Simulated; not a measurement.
System: HgS (P3₂21, No. 154). Method: revPBE (PAW).

Input file:

Input:
```yaml
crystal:
  lattice:
    - [2.8743917516, -4.9785925547, 0.0]
    - [2.8743917516, 4.9785925547, 0.0]
    - [0.0, 0.0, 9.9897797253]
  atoms:
    - { symbol: Hg, position: [0.8472059026, 0.0, 0.6666666667] }
    - { symbol: Hg, position: [0.0, 0.8472059026, 0.3333333333] }
    - { symbol: Hg, position: [0.1527940974, 0.1527940974, 0.0] }
    - { symbol: S, position: [0.3343618125, 0.0, 0.1666666667] }
    - { symbol: S, position: [0.0, 0.3343618125, 0.8333333333] }
    - { symbol: S, position: [0.6656381875, 0.6656381875, 0.5] }
basis:
  ecutwfc: 520
  ecutrho_ratio: 4
  xc_grid: 2
kpoints:
  mp_grid: { grid: [12, 12, 4] }
  band_path:
    path:
      - [0.0, 0.0, 0.0]
      - [0.083333, 0.0, 0.0]
      - [0.166667, 0.0, 0.0]
      - [0.25, 0.0, 0.0]
      - [0.333333, 0.0, 0.0]
      - [0.416667, 0.0, 0.0]
      - [0.5, 0.0, 0.0]
      - [0.444444, 0.111111, 0.0]
      - [0.388889, 0.222222, 0.0]
      - [0.333333, 0.333333, 0.0]
      - [0.285714, 0.285714, 0.0]
      - [0.238095, 0.238095, 0.0]
      - [0.190476, 0.190476, 0.0]
      - [0.142857, 0.142857, 0.0]
      - [0.095238, 0.095238, 0.0]
      - [0.047619, 0.047619, 0.0]
      - [0.0, 0.0, 0.25]
      - [0.0, 0.0, 0.5]
      - [0.083333, 0.0, 0.5]
      - [0.166667, 0.0, 0.5]
      - [0.25, 0.0, 0.5]
      - [0.333333, 0.0, 0.5]
      - [0.416667, 0.0, 0.5]
      - [0.5, 0.0, 0.5]
      - [0.444444, 0.111111, 0.5]
      - [0.388889, 0.222222, 0.5]
      - [0.333333, 0.333333, 0.5]
      - [0.285714, 0.285714, 0.5]
      - [0.238095, 0.238095, 0.5]
      - [0.190476, 0.190476, 0.5]
      - [0.142857, 0.142857, 0.5]
      - [0.095238, 0.095238, 0.5]
      - [0.047619, 0.047619, 0.5]
      - [0.5, 0.0, 0.25]
      - [0.333333, 0.333333, 0.25]
    npoints: 1
hamiltonian:
  xc: revpbe
  dispersion: none
  pseudopotentials: { kind: paw }
scf:
  occupations: { method: fermi_dirac, width: 0.01 }
  convergence: { dr2_threshold: 0.0000000006 }
output:
  forces: true
  stress: true
  eigenvalues: true
  write_bands: true
```

From the output:

```
Crystal: 6 atoms, lattice volume = 285.916 Å³
Basis set: ecut = 520 eV, 7777 PW (Γ), exchange–correlation on 90×90×150 points (8 copies of the dense FFT grid, shifted against one another)
Bands: 47, of which v1, the nominal top of the filled ones, is band 39 counted from 1 (38 counted from 0)
Symmetry: 6 space group operations
Space group: P3221 (ITA 154), of the structure as read, at distance tolerance 6.6e-5 Å
k-points: 69 of 576 (time reversal used)
Functional: x = revpbe(κ = 1.245, μ = 0.2195149727645171), c = pbe(β = 0.06672455060314922)
SCF iter   1: F=—  HF=-44186.492816 eV  |F-HF|=—  |Δ(HF+E_count)|=         —  Δρ=2.30e-3  dr2=2.44e-2
SCF iter   2: F=—  HF=-44186.491656 eV  |F-HF|=—  |Δ(HF+E_count)|=   1.16e-3  Δρ=1.02e-3  dr2=3.28e-3
  ...
SCF iter   8: F=—  HF=-44186.492614 eV  |F-HF|=—  |Δ(HF+E_count)|=   1.18e-7  Δρ=6.18e-7  dr2=1.63e-9
SCF iter   9: F=-44186.492614 eV  HF=-44186.492614 eV  |F-HF|=1.02e-10  |Δ(HF+E_count)|=   5.00e-9  Δρ=1.92e-7  dr2=1.26e-10
SCF 1 converged in 9 iterations: F = -44186.492614 eV  dr2 = 1.26e-10
SCF converged after 9 iterations
Free energy (F): -44186.492614 eV
Internal energy: -44186.492614 eV  (E = F + TS)
E sigma→0 (E₀):  -44186.492614 eV
Fermi energy:    2.533432 eV
--- Stress (GPa, compression-positive) ---
        0.007330       0.000000      -0.000000
        0.000000       0.007330      -0.000000
       -0.000000       0.000000       0.000919
  P = ⅓ Tr σ = 0.0052 GPa (0.052 kbar)
```

The PAW data were made under PBE.

Note: the cell, relaxed at this level, is far larger than that of real cinnabar, mostly across the helical Hg–S chains: revPBE without a dispersion correction hardly binds the chains to each other, so they drift apart.

Computing time: very roughly 70 core-seconds.
